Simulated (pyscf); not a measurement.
`[CH3][SnH2][NH2]` + `[H][H]` → `[CH3][SnH3]` + `[NH3]`, a four-centre exchange (singlet surface; N–Sn, H–H broken, H–Sn, H–N formed). Structures and frequencies: ωB97X-D3(BJ)/def2-SVP in PySCF. Energies in eV from the separated reactants.

Small-basis levels: PySCF, no dispersion term, spherical d functions. AM1 to PM7: differences of heats of formation from MOPAC. GFN2-xTB: tblite. Cost: rough CPU time at the saddle relative to B3LYP/6-31G*+LANL2DZ, from one job on a shared machine.

```tsv
level	barrier	reaction energy	cost
HF/6-31G*+LANL2DZ	2.03	-0.33	0.1
MP2/6-31G*+LANL2DZ	1.86	+0.07	0.2
BP86/6-31G*+LANL2DZ	1.26	-0.15	1
B3LYP/6-31G*+LANL2DZ	1.48	-0.16	1
PBE/def2-SVP	1.06	-0.37	3
GFN2-xTB	1.24	-0.63	–
PM7	3.34	+1.57	–
ωB97M-D3(BJ)/def2-TZVP	1.47	-0.33	–
```

Against the last row the barrier runs from -0.41 (PBE/def2-SVP) to +1.87 eV (PM7). ωB97M-D3(BJ)/def2-TZVP has limits of its own. On the product side the descent ends in a complex (not fully relaxed), 0.18 eV under the separated species and 1.90 eV under the saddle at ωB97X-D3(BJ)/def2-TZVP. At the saddle there is also a short H–Sn contact that neither side keeps. This is the saddle that the search found; another between the same sides may lie lower. Tin carries the def2 core potential in the def2 bases and the larger-core LANL2DZ one in the 6-31G*+LANL2DZ rows, without spin-orbit coupling.
